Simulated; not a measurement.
System: bcc K. Method: HSE06 (plane waves, PAW).

An unrelaxed, unreconstructed slab (atoms held at their bulk positions) of the (110) face has 4 atoms, two equal faces of 20.229 Å² each and an energy of -6154.3377 eV. A bulk cell of 2 atoms with the same orientation and in-plane k mesh has -3077.3092 eV. Energies are extrapolated to zero smearing.

Numerical settings: plane-wave cutoff 500 eV, 6×6×1 k mesh (along the axes of the cell as run), Fermi–Dirac smearing 0.1 eV, scalar-relativistic PAW data made under PBE.

Worked out: γ = (E_slab − N E_bulk per atom)/2A = [-6154.3377 − 4 × (-3077.3092/2)]/(2 × 20.229) = 0.0069 eV/Å². With 16.022 J/m² per eV/Å² this is 0.11 J/m², or 0.14 eV per surface cell and face.

Note: exact exchange on metals is sensitive to the k mesh and can open a false gap; the run warned that its exchange threshold was loose for the stress.
